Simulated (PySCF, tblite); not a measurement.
# C₄H₁₀O: bond homolysis, part 2 of 4

tblite 0.8.0 and PySCF 2.14.0. Atoms count from 0.

## 9. Geometry optimisation with GFN2-xTB

This step treats C₄H₉O radical, labelled `C[CH]CCO` (the label fixes atoms and charge, not where charge and spin sit).

Job settings and geometry (Å):

```
{"job": {"kind": "relax", "xc": "GFN2-xTB", "basis": "xTB"}, "charge": 0, "multiplicity": 2}
C     -1.602500     0.138200     0.857900
C     -0.946200    -0.741000    -0.188900
C      0.604100    -0.626200    -0.151900
C      1.075900     0.765700    -0.646100
O      2.476300     0.793300    -0.762300
H     -2.696800    -0.065000     0.883400
H     -1.209400    -0.029700     1.844500
H     -1.474100     1.203900     0.623500
H     -1.302700    -0.517500    -1.164100
H      0.948600    -0.809300     0.862200
H      1.010900    -1.379400    -0.821500
H      0.667100     0.967400    -1.616500
H      0.736900     1.537800     0.086000
H      2.893500     0.567500     0.061000
```

The log of the run:

```text
step      E/eV     max force
  0    -465.80388    3.039
  1    -465.97228    1.542
  2    -466.02168    0.910
  3    -466.05206    0.453
  4    -466.06574    0.369
  5    -466.07707    0.427
  6    -466.08777    0.383
  7    -466.09853    0.327
  8    -466.10865    0.269
  9    -466.11688    0.227
 10    -466.12260    0.181
 11    -466.12644    0.130
 12    -466.12938    0.133
 13    -466.13191    0.134
 14    -466.13451    0.172
 15    -466.13769    0.170
 16    -466.14134    0.158
 17    -466.14463    0.169
 18    -466.14705    0.126
 19    -466.14856    0.117
 20    -466.14956    0.087
 21    -466.15034    0.060
 22    -466.15088    0.053
 23    -466.15126    0.050
 24    -466.15156    0.046
 25    -466.15183    0.048
 26    -466.15208    0.042
 27    -466.15229    0.042
 28    -466.15248    0.033
 29    -466.15265    0.029
 30    -466.15279    0.032
 31    -466.15295    0.034
 32    -466.15315    0.034
 33    -466.15336    0.032
 34    -466.15358    0.041
 35    -466.15381    0.049
 36    -466.15405    0.039
 37    -466.15428    0.037
 38    -466.15448    0.035
 39    -466.15467    0.041
 40    -466.15486    0.041
 41    -466.15502    0.029
 42    -466.15512    0.025
 43    -466.15519    0.031
 44    -466.15528    0.034
 45    -466.15541    0.033
 46    -466.15561    0.037
 47    -466.15583    0.039
 48    -466.15605    0.037
 49    -466.15626    0.033
 50    -466.15647    0.034
 51    -466.15669    0.041
 52    -466.15690    0.035
 53    -466.15709    0.030
 54    -466.15726    0.028
 55    -466.15740    0.026
 56    -466.15752    0.024
 57    -466.15763    0.025
 58    -466.15774    0.034
 59    -466.15790    0.042
 60    -466.15810    0.039
 61    -466.15832    0.033
 62    -466.15854    0.032
 63    -466.15875    0.028
 64    -466.15891    0.022
 65    -466.15899    0.020
 66    -466.15903    0.020
 67    -466.15908    0.018
 68    -466.15910    0.014
 69    -466.15912    0.015
 70    -466.15913    0.006
```

Relaxation path: (not every step is listed)

| step | energy from step 0 (eV) | largest force (eV/Å) |
| --- | --- | --- |
| 0 | 0.0000 | 3.0391 |
| 1 | -0.1684 | 1.5423 |
| 2 | -0.2178 | 0.9104 |
| 3 | -0.2482 | 0.4532 |
| 4 | -0.2619 | 0.3691 |
| 5 | -0.2732 | 0.4271 |
| 6 | -0.2839 | 0.3826 |
| 7 | -0.2946 | 0.3275 |
| 8 | -0.3048 | 0.2694 |
| 13 | -0.3280 | 0.1343 |
| 18 | -0.3432 | 0.1262 |
| 23 | -0.3474 | 0.0495 |
| 28 | -0.3486 | 0.0330 |
| 33 | -0.3495 | 0.0324 |
| 38 | -0.3506 | 0.0349 |
| 43 | -0.3513 | 0.0309 |
| 48 | -0.3522 | 0.0370 |
| 53 | -0.3532 | 0.0303 |
| 58 | -0.3539 | 0.0343 |
| 63 | -0.3549 | 0.0278 |
| 65 | -0.3551 | 0.0204 |
| 66 | -0.3551 | 0.0204 |
| 67 | -0.3552 | 0.0177 |
| 68 | -0.3552 | 0.0139 |
| 69 | -0.3552 | 0.0153 |
| 70 | -0.3553 | 0.0065 |

Distances of close pairs at the start and the end, largest changes first:

| bond | before (Å) | after (Å) | change (Å) |
| --- | --- | --- | --- |
| C1–C2 | 1.555 | 1.475 | -0.080 |
| C0–C1 | 1.516 | 1.478 | -0.038 |
| C0–H5 | 1.113 | 1.090 | -0.023 |
| C3–H11 | 1.072 | 1.092 | +0.020 |
| C3–H12 | 1.117 | 1.099 | -0.017 |
| C1–H8 | 1.062 | 1.077 | +0.015 |
| C0–H6 | 1.075 | 1.089 | +0.014 |
| O4–H13 | 0.950 | 0.964 | +0.014 |

The final coordinates are the input of the step that follows.

## 10. Harmonic vibrations with GFN2-xTB

Job settings and geometry (Å):

```
{"job": {"kind": "ir", "xc": "GFN2-xTB", "basis": "xTB"}, "charge": 0, "multiplicity": 2}
C     -1.700652     0.104604     0.908149
C     -0.918714    -0.457152    -0.213342
C      0.554112    -0.526869    -0.176416
C      1.215594     0.775654    -0.701738
O      2.615046     0.681763    -0.765983
H     -2.690049    -0.350676     0.959814
H     -1.189509    -0.047428     1.857905
H     -1.858229     1.185334     0.788723
H     -1.413421    -0.599932    -1.159069
H      0.902579    -0.690863     0.848579
H      0.917197    -1.344694    -0.804847
H      0.884603     0.970471    -1.723692
H      0.908186     1.617881    -0.065736
H      2.955027     0.487585     0.114866
```

The log of the run:

```text
mode    cm-1     km/mol
  1      57.1      1.02
  2      84.0      0.83
  3      93.4      4.32
  4     264.2      2.89
  5     346.1     30.62
  6     367.6    138.35
  7     449.0     31.23
  8     494.1      6.80
  9     811.2      5.97
 10     943.5      0.94
 11     958.8      2.43
 12     970.3      3.58
 13     993.6      3.25
 14    1062.4    173.50
 15    1100.9     10.84
 16    1174.2     11.63
 17    1190.1      1.36
 18    1241.3     19.96
 19    1270.7      4.03
 20    1314.6     28.25
 21    1332.8    103.49
 22    1353.4      3.50
 23    1397.0      5.66
 24    1466.0      2.24
 25    1474.7      0.66
 26    1477.5      1.40
 27    1482.4      3.87
 28    2863.7     22.64
 29    2876.3     70.26
 30    2936.8     40.17
 31    2956.2     40.28
 32    2989.0     32.56
 33    2993.6     30.97
 34    3011.0     34.86
 35    3106.5     53.51
 36    3539.3      5.59
ZPE 313.680  H(298)-E 335.200  G(298)-E 232.187 kJ/mol  S 345.51 J/(mol K)
```

Which atoms move in the most intense modes:

| cm⁻¹ | km/mol | atoms |
| --- | --- | --- |
| 368 | 138.3 | H13 49 %, O4 18 % |
| 1062 | 173.5 | O4 27 %, C3 26 %, H11 19 % |
| 1333 | 103.5 | H11 40 %, H12 16 %, H13 13 %, C3 12 % |
| 2876 | 70.3 | H12 90 % |
| 2937 | 40.2 | H9 92 % |
| 2956 | 40.3 | H10 93 % |
| 3011 | 34.9 | H6 91 % |
| 3106 | 53.5 | H8 92 % |

## 11. Single point (C₄H₉O radical, C[CH]CCO): M06-2X/def2-TZVP

Geometry: GFN2-xTB.

Settings changed since step 10:

```diff
@@ -1,2 +1,2 @@
-{"job": {"kind": "ir", "xc": "GFN2-xTB", "basis": "xTB"}, "charge": 0, "multiplicity": 2}
+{"job": {"kind": "sp", "xc": "M06-2X", "basis": "def2-TZVP", "grid": 3}, "charge": 0, "multiplicity": 2}
 C     -1.700652     0.104604     0.908149
```

The log of the run:

```text
coarse grid: 48152 points
cycle   1  E = -232.9040502696  dE =  5.980e-01  |g| = 4.059e-01  |ddm| = 1.846e+00
cycle   2  E = -232.9037766528  dE =  2.736e-04  |g| = 4.526e-01  |ddm| = 7.036e-01
cycle   3  E = -232.9729378087  dE = -6.916e-02  |g| = 4.391e-02  |ddm| = 3.899e-01
cycle   4  E = -232.9738864914  dE = -9.487e-04  |g| = 2.086e-02  |ddm| = 7.379e-02
cycle   5  E = -232.9741659904  dE = -2.795e-04  |g| = 6.183e-03  |ddm| = 2.229e-02
cycle   6  E = -232.9742058974  dE = -3.991e-05  |g| = 1.971e-03  |ddm| = 1.544e-02
cycle   7  E = -232.9742107090  dE = -4.812e-06  |g| = 7.511e-04  |ddm| = 4.961e-03
final grid: 158832 points
cycle   8  E = -232.9751334349  dE = -8.009e-06  |g| = 7.973e-04  |ddm| = 9.625e-03
cycle   9  E = -232.9751337043  dE = -2.695e-07  |g| = 5.897e-04  |ddm| = 1.262e-03
cycle  10  E = -232.9751338561  dE = -1.517e-07  |g| = 1.385e-04  |ddm| = 4.707e-04
cycle  11  E = -232.9751338731  dE = -1.704e-08  |g| = 5.800e-05  |ddm| = 2.787e-04
cycle  12  E = -232.9751338750  dE = -1.883e-09  |g| = 2.528e-05  |ddm| = 7.888e-05
converged SCF energy = -232.9751338750
```

It took 43 s on 1 thread of Arm Neoverse V1, shared host; peak memory 0.81 GiB.

## 12. Optimising the geometry with GFN2-xTB

This step treats C₄H₉ radical, labelled `[CH2]CCC` (the label fixes atoms and charge, not where charge and spin sit).

Job settings and geometry (Å):

```
{"job": {"kind": "relax", "xc": "GFN2-xTB", "basis": "xTB"}, "charge": 0, "multiplicity": 2}
C     -1.602500     0.138200     0.857900
C     -0.946200    -0.741000    -0.188900
C      0.604100    -0.626200    -0.151900
C      1.075900     0.765700    -0.646100
H     -2.689000    -0.067200     0.903600
H     -1.220800    -0.037300     1.846700
H     -1.485100     1.200700     0.607500
H     -1.180500    -1.781600     0.049700
H     -1.302700    -0.517500    -1.164100
H      0.948600    -0.809300     0.862200
H      1.010900    -1.379400    -0.821500
H      0.667100     0.967400    -1.616500
H      0.736900     1.537800     0.086000
```

The log of the run:

```text
step      E/eV     max force
  0    -355.08681    3.093
  1    -355.26416    1.738
  2    -355.33289    0.894
  3    -355.37172    0.632
  4    -355.40252    0.362
  5    -355.41386    0.264
  6    -355.42031    0.252
  7    -355.42854    0.263
  8    -355.43666    0.214
  9    -355.44403    0.194
 10    -355.45036    0.273
 11    -355.45630    0.287
 12    -355.46175    0.241
 13    -355.46568    0.198
 14    -355.46823    0.177
 15    -355.47064    0.142
 16    -355.47343    0.163
 17    -355.47591    0.140
 18    -355.47749    0.085
 19    -355.47831    0.070
 20    -355.47882    0.054
 21    -355.47929    0.063
 22    -355.47969    0.052
 23    -355.48002    0.047
 24    -355.48030    0.051
 25    -355.48058    0.052
 26    -355.48085    0.049
 27    -355.48112    0.045
 28    -355.48136    0.038
 29    -355.48153    0.029
 30    -355.48165    0.025
 31    -355.48176    0.028
 32    -355.48187    0.028
 33    -355.48199    0.027
 34    -355.48209    0.022
 35    -355.48216    0.020
 36    -355.48223    0.026
 37    -355.48230    0.023
 38    -355.48235    0.020
 39    -355.48240    0.019
 40    -355.48245    0.020
 41    -355.48253    0.028
 42    -355.48266    0.036
 43    -355.48283    0.034
 44    -355.48304    0.039
 45    -355.48331    0.043
 46    -355.48371    0.057
 47    -355.48423    0.077
 48    -355.48473    0.063
 49    -355.48513    0.069
 50    -355.48515    0.091
 51    -355.48561    0.046
 52    -355.48585    0.064
 53    -355.48620    0.090
 54    -355.48641    0.065
 55    -355.48663    0.031
 56    -355.48676    0.080
 57    -355.48694    0.032
 58    -355.48708    0.026
 59    -355.48725    0.071
 60    -355.48735    0.024
 61    -355.48744    0.023
 62    -355.48761    0.043
 63    -355.48770    0.043
 64    -355.48796    0.064
 65    -355.48821    0.034
 66    -355.48780    0.180
 67    -355.48839    0.025
 68    -355.48848    0.027
 69    -355.48806    0.222
 70    -355.48868    0.027
 71    -355.48878    0.029
 72    -355.48780    0.269
 73    -355.48890    0.017
 74    -355.48898    0.014
 75    -355.48827    0.232
 76    -355.48909    0.013
 77    -355.48916    0.013
 78    -355.48878    0.183
 79    -355.48926    0.011
 80    -355.48932    0.016
 81    -355.48935    0.082
 82    -355.48942    0.022
 83    -355.48945    0.021
 84    -355.48950    0.015
 85    -355.48951    0.005
```

The steps of the relaxation: (not every step is listed)

| step | energy from step 0 (eV) | largest force (eV/Å) |
| --- | --- | --- |
| 0 | 0.0000 | 3.0935 |
| 1 | -0.1773 | 1.7382 |
| 2 | -0.2461 | 0.8939 |
| 3 | -0.2849 | 0.6324 |
| 4 | -0.3157 | 0.3616 |
| 5 | -0.3270 | 0.2640 |
| 6 | -0.3335 | 0.2519 |
| 7 | -0.3417 | 0.2628 |
| 8 | -0.3499 | 0.2145 |
| 15 | -0.3838 | 0.1422 |
| 22 | -0.3929 | 0.0520 |
| 29 | -0.3947 | 0.0288 |
| 36 | -0.3954 | 0.0261 |
| 43 | -0.3960 | 0.0345 |
| 50 | -0.3983 | 0.0911 |
| 57 | -0.4001 | 0.0322 |
| 64 | -0.4011 | 0.0640 |
| 71 | -0.4020 | 0.0288 |
| 78 | -0.4020 | 0.1826 |
| 80 | -0.4025 | 0.0157 |
| 81 | -0.4025 | 0.0823 |
| 82 | -0.4026 | 0.0225 |
| 83 | -0.4026 | 0.0208 |
| 84 | -0.4027 | 0.0149 |
| 85 | -0.4027 | 0.0055 |

Close pairs (by a distance rule), those that changed most:

| bond | before (Å) | after (Å) | change (Å) |
| --- | --- | --- | --- |
| C2–C3 | 1.551 | 1.472 | -0.079 |
| C3–H12 | 1.117 | 1.072 | -0.045 |
| C1–H8 | 1.062 | 1.092 | +0.030 |
| C1–C2 | 1.555 | 1.536 | -0.019 |
| C0–H4 | 1.107 | 1.088 | -0.019 |
| C2–H10 | 1.087 | 1.103 | +0.016 |
| C0–H5 | 1.074 | 1.088 | +0.014 |
| C0–H6 | 1.098 | 1.088 | -0.010 |

The end geometry stands in the next job.

## 13. Harmonic vibrations with GFN2-xTB

Job settings and geometry (Å):

```
{"job": {"kind": "ir", "xc": "GFN2-xTB", "basis": "xTB"}, "charge": 0, "multiplicity": 2}
C     -1.711787     0.085179     0.834848
C     -0.963448    -0.806894    -0.147236
C      0.546469    -0.526443    -0.119172
C      0.884468     0.816697    -0.616943
H     -2.782854    -0.096903     0.781540
H     -1.380760    -0.108005     1.853069
H     -1.523439     1.132280     0.607790
H     -1.141042    -1.855439     0.101848
H     -1.339681    -0.634014    -1.157542
H      0.929655    -0.661245     0.895712
H      1.034434    -1.291652    -0.746245
H      0.389401     1.205885    -1.485764
H      1.675414     1.390998    -0.177397
```

The log of the run:

```text
mode    cm-1     km/mol
  1      78.4      2.20
  2     134.8      0.30
  3     210.7      0.32
  4     310.1      0.53
  5     411.7     17.35
  6     476.2     28.38
  7     800.8      4.70
  8     828.4      3.60
  9     895.6      2.79
 10     960.8      2.26
 11    1038.0      1.64
 12    1077.7      0.68
 13    1146.6      3.07
 14    1167.1      1.83
 15    1190.2      3.01
 16    1255.2      0.25
 17    1321.2      0.63
 18    1341.7      2.15
 19    1404.0      1.27
 20    1411.0      1.98
 21    1453.1      1.90
 22    1491.5      0.02
 23    1498.4      2.72
 24    1506.3      1.61
 25    2806.3     40.46
 26    2960.4     13.21
 27    2971.5     64.36
 28    2984.7     44.11
 29    3030.2     56.43
 30    3032.8     48.75
 31    3036.6     24.14
 32    3132.8     25.60
 33    3175.4     44.35
ZPE 302.296  H(298)-E 321.061  G(298)-E 226.032 kJ/mol  S 318.73 J/(mol K)
```

The strongest bands and the atoms that carry them (share of the mass-weighted mode):

| cm⁻¹ | km/mol | atoms |
| --- | --- | --- |
| 476 | 28.4 | H11 26 %, C3 22 %, H12 15 % |
| 2806 | 40.5 | H10 93 % |
| 2972 | 64.4 | H7 63 %, H9 15 %, H8 12 % |
| 2985 | 44.1 | H8 70 %, H7 21 % |
| 3030 | 56.4 | H5 61 %, H6 18 %, H4 11 % |
| 3033 | 48.8 | H4 51 %, H6 39 % |
| 3133 | 25.6 | H11 61 %, H12 35 % |
| 3175 | 44.4 | H12 58 %, H11 32 %, C3 10 % |

## 14. Single point (C₄H₉ radical): M06-2X/def2-TZVP

Geometry: GFN2-xTB.

Settings changed since step 13:

```diff
@@ -1,2 +1,2 @@
-{"job": {"kind": "ir", "xc": "GFN2-xTB", "basis": "xTB"}, "charge": 0, "multiplicity": 2}
+{"job": {"kind": "sp", "xc": "M06-2X", "basis": "def2-TZVP", "grid": 3}, "charge": 0, "multiplicity": 2}
 C     -1.711787     0.085179     0.834848
```

The log of the run:

```text
coarse grid: 42968 points
cycle   1  E = -157.7231145369  dE =  3.360e-01  |g| = 1.967e-01  |ddm| = 1.651e+00
cycle   2  E = -157.7366371938  dE = -1.352e-02  |g| = 1.421e-01  |ddm| = 2.856e-01
cycle   3  E = -157.7470187378  dE = -1.038e-02  |g| = 2.926e-02  |ddm| = 1.261e-01
cycle   4  E = -157.7476424287  dE = -6.237e-04  |g| = 7.021e-03  |ddm| = 3.823e-02
cycle   5  E = -157.7476867248  dE = -4.430e-05  |g| = 3.846e-03  |ddm| = 1.025e-02
cycle   6  E = -157.7476994056  dE = -1.268e-05  |g| = 1.043e-03  |ddm| = 6.141e-03
cycle   7  E = -157.7477003995  dE = -9.938e-07  |g| = 2.876e-04  |ddm| = 1.777e-03
final grid: 144744 points
cycle   8  E = -157.7483717912  dE = -5.459e-06  |g| = 8.362e-04  |ddm| = 8.658e-03
cycle   9  E = -157.7483719803  dE = -1.891e-07  |g| = 6.809e-04  |ddm| = 1.225e-03
cycle  10  E = -157.7483722021  dE = -2.218e-07  |g| = 9.113e-05  |ddm| = 5.133e-04
cycle  11  E = -157.7483722110  dE = -8.957e-09  |g| = 3.803e-05  |ddm| = 2.091e-04
converged SCF energy = -157.7483722110
```

Run time: 29 s. Hardware: 1 thread of Arm Neoverse V1, shared host; peak memory 0.7 GiB.

## 15. Single point (HO radical): M06-2X/def2-TZVP

Geometry: GFN2-xTB.

Job settings and geometry (Å):

```
{"job": {"kind": "sp", "xc": "M06-2X", "basis": "def2-TZVP", "grid": 3}, "charge": 0, "multiplicity": 2}
O      2.489669     0.794411    -0.792097
H      2.881408     0.574636     0.060011
```

The log of the run:

```text
coarse grid: 7656 points
cycle   1  E = -75.7173219617  dE = -1.713e-01  |g| = 1.816e-01  |ddm| = 6.318e-01
cycle   2  E = -75.7265583754  dE = -9.236e-03  |g| = 1.235e-01  |ddm| = 1.968e-01
cycle   3  E = -75.7316146968  dE = -5.056e-03  |g| = 2.538e-02  |ddm| = 7.179e-02
cycle   4  E = -75.7318539108  dE = -2.392e-04  |g| = 4.772e-03  |ddm| = 1.357e-02
cycle   5  E = -75.7318742118  dE = -2.030e-05  |g| = 1.239e-03  |ddm| = 5.251e-03
cycle   6  E = -75.7318761518  dE = -1.940e-06  |g| = 2.769e-04  |ddm| = 1.879e-03
final grid: 23896 points
cycle   7  E = -75.7319324754  dE = -9.871e-07  |g| = 3.518e-04  |ddm| = 1.088e-03
cycle   8  E = -75.7319325276  dE = -5.218e-08  |g| = 2.116e-04  |ddm| = 2.850e-04
cycle   9  E = -75.7319325459  dE = -1.832e-08  |g| = 7.759e-05  |ddm| = 1.408e-04
cycle  10  E = -75.7319325531  dE = -7.150e-09  |g| = 2.745e-05  |ddm| = 9.159e-05
converged SCF energy = -75.7319325531
```

Run time: 0.64 s. Hardware: 1 thread of Arm Neoverse V1, shared host.

(Continued in part 3 of 4.)
